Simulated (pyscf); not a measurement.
F–N(F)–F + hydrogen (H₂) → hydrogen fluoride (HF) + F–NH–F, a four-centre exchange (singlet surface; F–N, H–H broken, F–H, H–N formed). PySCF, gas phase, ωB97X-D3(BJ)/def2-SVP geometries. Energies in eV from the separated reactants.

Small-basis levels: PySCF, no dispersion term, spherical d functions. AM1 to PM7: differences of heats of formation from MOPAC, which are fitted to 298 K values and so differ in kind from electronic energies by zero-point and thermal terms. GFN2-xTB: tblite. Cost: rough CPU time at the saddle relative to B3LYP/6-31G*, from one job on a shared machine.

```
level                   barrier  reaction energy        cost
----------------------  -------  ---------------  ----------
HF/STO-3G                  7.73            -0.23        0.08
HF/6-31G*                  5.31            -2.17         0.1
BP86/6-31G*                2.88            -1.22           –
B3LYP/STO-3G               4.19            +0.55         0.9
B3LYP/3-21G                3.17            -1.24         0.9
GFN2-xTB                   2.88            -1.45           –
AM1                        5.62            -2.07           –
PM3                        4.46            -1.58           –
PM7                        5.28            -0.28           –
ωB97M-D3(BJ)/def2-TZVP     3.58            -2.15           –
```

Against the last row the barrier runs from -0.70 (BP86/6-31G*) to +4.15 eV (HF/STO-3G). ωB97M-D3(BJ)/def2-TZVP has limits of its own. The same reactants have a lower exit, to F• + F–N•–F + H₂ (no saddle counted: cutting one bond costs +2.56 eV at ωB97M-D3(BJ)/def2-TZVP, against +3.58 eV here). This is the saddle that the search found; another between the same sides may lie lower. The closed-shell reference at the saddle is unstable to symmetry breaking, so a broken-symmetry solution could lower the barrier; treat the single-reference values with care.
